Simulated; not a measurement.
The same path of CH$_{7}$AlO (10 atoms, charge 0, multiplicity 1) was run 3 times with different band settings. Lost on the way: Al1–H2, O5–H10. Made: H2–H10.

Level of theory: RKS PBE-D4/6-31G* in the program.

Relaxed end points:

```xyz
10
Properties=species:S:1:pos:R:3
Al 0.082 -0.071 0.023
H 0.054 0.845 1.354
H 1.471 -0.349 -0.745
H -1.268 -0.105 -0.876
O -0.144 -1.845 0.987
C -0.459 -3.000 0.163
H 0.362 -3.075 -0.564
H -0.485 -3.903 0.794
H -1.414 -2.855 -0.368
H -0.834 -1.739 1.676
```

```xyz
10
Properties=species:S:1:pos:R:3
Al 0.114 -0.388 -0.991
H -0.298 -0.846 3.107
H 1.218 0.751 -0.846
H -1.120 -0.394 -2.015
O 0.297 -1.735 0.073
C -0.535 -2.882 0.151
H 0.063 -3.792 -0.049
H -0.956 -2.968 1.171
H -1.378 -2.856 -0.571
H -0.039 -0.988 2.415
```

Common settings: optimiser quadratic models (default); start path through a guess of the saddle point; force threshold 0.05 eV/Å; iteration limit 60; end points relaxed.

| run | movable images | climbing image | spring |
| --- | --- | --- | --- |
| 1 | 7 | yes | 5.0 eV/Å² |
| 2 | 3 | no | 5.0 eV/Å² |
| 3 | 7 | yes | 50.0 eV/Å² |

Q: What does each run give, and how far can it be trusted?

A: Run 1: converged after 15 iterations, highest image 0.590 eV above the first end. The profile has 2 maxima (images 1, 4) with wells between them (image 3): this band takes more than one step, which may be the mechanism or a detour left from its start path. A vibrational analysis at the climbing image gives one clearly imaginary mode, 1107i cm⁻¹: a first-order saddle point.
Run 2: converged after 11 iterations, highest image 0.064 eV above the first end. No image climbed, so the highest image needn't sit at the top of the path. A band with more images between the same ends climbed to 0.59 eV, so this one has probably stepped over the top. So few images can step over the top or miss a turn of the path.
Run 3: converged after 28 iterations, highest image 0.590 eV above the first end. The profile has 2 maxima (images 1, 4) with wells between them (image 3): this band takes more than one step, which may be the mechanism or a detour left from its start path. Another band between the same ends (7 images) ends at a top of the same energy, where a vibrational analysis finds 1 clearly imaginary mode.
The orbitals stay closed-shell, which can raise the energy where a bond breaks towards radicals; this wasn't checked here.

Wall time of the runs: PBE-D4/6-31G* relaxation (2 runs, 10 atoms), 36 to 46 s each; PBE-D4/6-31G* vibrational analysis, 57 s; PBE-D4/6-31G* path search (3 runs, 10 atoms), 52 s to 4.8 min each. They ran on one thread of AMD EPYC 7R43 (Zen 3). Launch command: `dft run input.yaml --threads 1 --pin off --max-ram 2048MiB --backend cpu --events-out ev --progress --plain --runs-dir out`. Each time covers all that its run computed. The hosts were shared, so the times are rough. The program was a development build.
